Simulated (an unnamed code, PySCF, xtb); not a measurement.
Acid–base and redox partners of C=CC#N. All species are isolated molecules in the gas phase. One relaxed conformer stands for each flexible species; it need not be the lowest. Strings in code marks are SMILES.

Quantity: proton affinity at 298 K, in eV. The restricted reference of `C=CC#N` and `C[CH+]C#N` is unstable towards unrestricted orbitals. Enthalpy corrections at 298 K come from GFN2-xTB frequencies (xtb).

Level 1: frozen-core CCSD(T)/cc-pVTZ // r2SCAN-D4/def2-TZVP (unnamed code)
Level 2: PBE-D3(BJ)/def2-TZVP // r2SCAN-D4/def2-TZVP (PySCF)
Level 3: frozen-core MP2/cc-pVTZ // r2SCAN-D4/def2-TZVP (unnamed code)
Level 4: HF/cc-pVTZ // r2SCAN-D4/def2-TZVP (unnamed code)

| species | level 1 | level 2 | level 3 | level 4 |
|---|---|---|---|---|
| proton added at N4: `C=CC#[NH+]` | 8.22 | 8.30 | 8.12 | 8.45 |
| proton added at C1: `C[CH+]C#N` (not the most basic site) | 6.36 | 6.62 | 6.19 | 6.58 |
